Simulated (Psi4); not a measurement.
**C2H3N (acetonitrile): DSD-PBEP86/def2-TZVP (density fitting for correlation)**

What is the vertical ionisation energy of C2H3N (acetonitrile) at DSD-PBEP86/def2-TZVP (density fitting for correlation)? 

Program for the calculation: Psi4 1.11.

2 further runs of the same task are left out: 2 set aside as unsound or not needed.

**1. The structure to begin with**

C2H3N: 6 atoms, total charge 0, spin state singlet. SMILES: `CC#N`. The shape is that of a PBE0-D4/def2-TZVP optimisation.

Bond lengths: C1–C2 1.449 Å, C2–N3 1.149 Å, C1–H4 1.091 Å, C1–H5 1.091 Å, C1–H6 1.091 Å. Angles: C1–C2–N3 180.0°, C2–C1–H4 110.1°, C2–C1–H5 110.1°, C2–C1–H6 110.1°, H4–C1–H5 108.8°, H4–C1–H6 108.8°, H5–C1–H6 108.8°.

**2. The energy at DSD-PBEP86/def2-TZVP (density fitting for correlation)**

The input, c2h3n.xyz:

```xyz
6
C2H3N
C     -0.280940     0.335300    -0.214270
C      0.554920    -0.662210     0.423280
N      1.217610    -1.453160     0.928690
H      0.116120     0.582760    -1.199830
H     -1.297020    -0.044950    -0.329220
H     -0.310690     1.242250     0.391350
```

The input, c2h3n.py:

```python
import psi4

psi4.set_memory('2200 MB')
psi4.set_num_threads(1)
psi4.core.set_output_file('output.dat', False)

with open('c2h3n.xyz') as f:
    atoms = ''.join(f.readlines()[2:])
mol = psi4.geometry('0 1\n' + atoms + 'symmetry c1\nno_reorient\nno_com')

options = {'basis': 'def2-TZVP', 'puream': True, 'e_convergence': 1e-09, 'd_convergence': 1e-08, 'scf_type': 'pk', 'dft_radial_points': 99, 'dft_spherical_points': 590, 'num_frozen_docc': 3}
psi4.set_options(options)

e_tot, wfn = psi4.energy("dsd-pbep86", return_wfn=True)
print('E =', round(e_tot, 9))
for k, v in sorted(psi4.core.scalar_variables().items()):
    print(f'{k:45s} {v:18.10f}')
```

Launch:

```sh
$ python c2h3n.py
```

output.dat:

```text
[...]
  Running in c1 symmetry.
[...]
  Nuclear repulsion =   58.755196754850189
[...]
  Multiplicity = 1
[...]
  Nalpha       = 11
  Nbeta        = 11
[...]
    Number of basis functions: 111
[...]
   @RKS iter   1:  -132.17476420803058   -7.56318e-01   4.49658e-03 DIIS/ADIIS
[...]
   @RKS iter  10:  -132.29729169934683   -8.98126e-12   3.18141e-09 DIIS
[...]
    Orbital Energies [Eh]
    ---------------------
    Doubly Occupied:
       1A    -15.130221     2A    -10.911443     3A    -10.902235
       4A     -1.120879     5A     -0.958275     6A     -0.642379
       7A     -0.579791     8A     -0.579790     9A     -0.494234
      10A     -0.424543    11A     -0.424542
[...]
  @RKS Final Energy:  -132.29729169934683
   => Energetics <=
    Nuclear Repulsion Energy =             58.7551967548501892
    One-Electron Energy =                -293.9325964662242541
    Two-Electron Energy =                 108.2382291551675877
    DFT Exchange-Correlation Energy =      -5.3581211431403766
    Empirical Dispersion Energy =           0.0000000000000000
    VV10 Nonlocal Energy =                  0.0000000000000000
    Total Energy =                       -132.2972916993468289
[...]
 Multipole Moments:
 ------------------------------------------------------------------------------------
     Multipole            Electronic (a.u.)      Nuclear  (a.u.)        Total (a.u.)
 ------------------------------------------------------------------------------------
 L = 1.  Multiply by 2.5417464519 to convert [e a0] to [Debye]
 Dipole X            :        -17.3350440           16.3944324           -0.9406116
 Dipole Y            :         20.6878968          -19.5653172            1.1225795
 Dipole Z            :        -13.2220932           12.5046768           -0.7174164
 Magnitude           :                                                    1.6308346
[...]
```

Standard output:

```text
E = -132.565881401
CURRENT ENERGY                                   -132.5658814005
CURRENT REFERENCE ENERGY                         -132.2972916993
DD SOLVATION ENERGY                                 0.0000000000
DFT FUNCTIONAL TOTAL ENERGY                      -132.2972916993
DFT TOTAL ENERGY                                 -132.5658814005
DFT VV10 ENERGY                                     0.0000000000
DFT XC ENERGY                                      -5.3581211431
DOUBLE-HYBRID CORRECTION ENERGY                    -0.2685897012
DSD-PBEP86 DOUBLE-HYBRID CORRECTION ENERGY         -0.2685897012
DSD-PBEP86 TOTAL ENERGY                          -132.5658814005
GRID ELECTRONS ALPHA                               11.0000000288
GRID ELECTRONS BETA                                11.0000000288
GRID ELECTRONS TOTAL                               22.0000000576
NUCLEAR REPULSION ENERGY                           58.7551967549
ONE-ELECTRON ENERGY                              -293.9325964662
PCM POLARIZATION ENERGY                             0.0000000000
PE ENERGY                                           0.0000000000
SCF ITERATION ENERGY                             -132.2972916993
SCF ITERATIONS                                     10.0000000000
SCF TOTAL ENERGY                                 -132.2972916993
TWO-ELECTRON ENERGY                               108.2382291552
XC GRID RADIAL POINTS                              99.0000000000
XC GRID SPHERICAL POINTS                          590.0000000000
XC GRID TOTAL POINTS                           334750.0000000000
```

Run time: 21 s. Hardware: 1 thread of Intel Xeon Platinum 8259CL at 2.50GHz (Skylake/Cascade Lake), shared host; peak memory 0.83 GiB.

**3. The doublet cation, same level**

The input, job.py:

```python
import psi4

psi4.set_memory(2200000000)
psi4.set_num_threads(1)
psi4.set_output_file('output.dat', False)

geom = psi4.geometry("""
1 2
C     -0.53089966     0.63362517    -0.40491162
C      1.04864682    -1.25139554     0.79988327
N      2.30094943    -2.74607442     1.75496975
H      0.21943500     1.10125680    -2.26735010
H     -2.45101258    -0.08494319    -0.62213563
H     -0.58711901     2.34751228     0.73954432
units bohr
symmetry c1
""")

psi4.set_options({
    'basis': 'def2-TZVP',
    'reference': 'uks',
    'puream': True,
    'e_convergence': 1e-09,
    'd_convergence': 1e-08,
    'scf_type': 'pk',
    'dft_radial_points': 99,
    'dft_spherical_points': 590,
    'num_frozen_docc': 3,
    'maxiter': 100,
})

energy_value = psi4.energy("DSD-PBEP86", molecule=geom)
print(f'total energy {energy_value:.8f} hartree = {energy_value * 27.211386:.5f} eV')
```

Launch:

```sh
$ python job.py
```

output.dat:

```text
[...]
  Running in c1 symmetry.
[...]
  Nuclear repulsion =   58.755196711164928
[...]
  Multiplicity = 2
[...]
  Nalpha       = 11
  Nbeta        = 10
[...]
    Number of basis functions: 111
[...]
   @UKS iter   1:  -131.80062250263347   -3.82176e-01   2.85701e-03 ADIIS/DIIS
[...]
   @UKS iter  16:  -131.87216033948164   -6.62226e-12   6.70369e-09 DIIS
[...]
   @S^2 Observed:                7.549322444E-01
[...]
    Orbital Energies [Eh]
    ---------------------
    Alpha Occupied:
       1A    -15.519428     2A    -11.295830     3A    -11.161796
       4A     -1.535967     5A     -1.234380     6A     -0.926960
       7A     -0.885227     8A     -0.852309     9A     -0.842006
      10A     -0.785317    11A     -0.756991
    Alpha Virtual:
      12A     -0.206259    13A     -0.175606    14A     -0.115474
      15A     -0.026106    16A     -0.021938    17A     -0.017357
      18A     -0.003498    19A      0.053691    20A      0.061021
      21A      0.105426    22A      0.112144    23A      0.126480
      24A      0.203027    25A      0.265870    26A      0.305501
[...]
  @UKS Final Energy:  -131.87216033948164
   => Energetics <=
    Nuclear Repulsion Energy =             58.7551967111649276
    One-Electron Energy =                -286.9290031870935422
    Two-Electron Energy =                 101.5618783076465093
    DFT Exchange-Correlation Energy =      -5.2602321711995428
    Empirical Dispersion Energy =           0.0000000000000000
    VV10 Nonlocal Energy =                  0.0000000000000000
    Total Energy =                       -131.8721603394816384
[...]
 Multipole Moments:
 ------------------------------------------------------------------------------------
     Multipole            Electronic (a.u.)      Nuclear  (a.u.)        Total (a.u.)
 ------------------------------------------------------------------------------------
 L = 1.  Multiply by 2.5417464519 to convert [e a0] to [Debye]
 Dipole X            :          2.0065906           -2.6916652           -0.6850746
 Dipole Y            :         -2.4210169            3.2122445            0.7912276
 Dipole Z            :          1.5139286           -2.0530443           -0.5391157
 Magnitude           :                                                    1.1772909
[...]
```

Standard output:

```text
total energy -132.10439652 hartree = -3594.74373 eV
```

It took 41 s on 1 thread of Intel Xeon Platinum 8259CL at 2.50GHz (Skylake/Cascade Lake), shared host; peak memory 0.83 GiB.

**4. What came out**

At DSD-PBEP86/def2-TZVP (density fitting for correlation), 3 core orbitals frozen:

```
                                                                quantity          value
                                             singlet C2H3N: total energy  -132.56588 Eh
                        singlet C2H3N: HOMO energy (SCF part's orbitals)      -11.55 eV
                        singlet C2H3N: LUMO energy (SCF part's orbitals)        2.32 eV
                      singlet C2H3N: HOMO–LUMO gap (SCF part's orbitals)       13.87 eV
                                            doublet cation: total energy  -132.10440 Eh
doublet cation: HOMO energy (SCF part's orbitals) (highest over α and β)      -20.21 eV
 doublet cation: LUMO energy (SCF part's orbitals) (lowest over α and β)      -11.68 eV
                                                    doublet cation: ⟨S²⟩          0.755
                      vertical ionisation energy (to the doublet cation)      12.558 eV
```

In words: The vertical ionisation energy comes to 12.56 eV (1212 kJ/mol). −ε(HOMO) before ionisation, 11.55 eV, is 1.01 eV below this ionisation energy.
